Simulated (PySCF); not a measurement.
Ligands exchanged one at a time, B Cl-OH. Isolated molecules, 0 K electronic values unless said otherwise. One relaxed conformer stands for each flexible species; it need not be the lowest. B(OH)₃ here is a polar conformer (dipole about 3 D), not the lowest one, which has C3h symmetry and no dipole. Strings in code marks are SMILES.

The HOMO from two functionals at the same geometries (PBE0-D3(BJ)/def2-TZVP), both in PySCF: PBE-D3(BJ)/def2-TZVP and ωB97X-D3(BJ)/def2-TZVP. 

| species | ωB97X-D3(BJ)/def2-TZVP (eV) |
|---|---|
| 0 of 3 Cl replaced by OH (`B(Cl)(Cl)Cl`) | -11.59 |
| 1 of 3 Cl replaced by OH (`OB(Cl)Cl` (H–O–B–Cl torsion 180°)) | -11.60 |
| 2 of 3 Cl replaced by OH (`B(O)(O)Cl` (H–O–B–Cl torsion 180°, Cl–B–O–H torsion 0°)) | -11.70 |
| 3 of 3 Cl replaced by OH (`B(O)(O)O`) | -11.80 |

### Question
What does PBE-D3(BJ)/def2-TZVP give for each?

### Answer

- 0 of 3 Cl replaced by OH (`B(Cl)(Cl)Cl`): -7.65
- 1 of 3 Cl replaced by OH (`OB(Cl)Cl` (H–O–B–Cl torsion 180°)): -7.63
- 2 of 3 Cl replaced by OH (`B(O)(O)Cl` (H–O–B–Cl torsion 180°, Cl–B–O–H torsion 0°)): -7.64
- 3 of 3 Cl replaced by OH (`B(O)(O)O`): -7.42
Over these rows, PBE minus ωB97X-D3(BJ): mean +4.09 eV, from +3.95 eV to +4.38 eV.
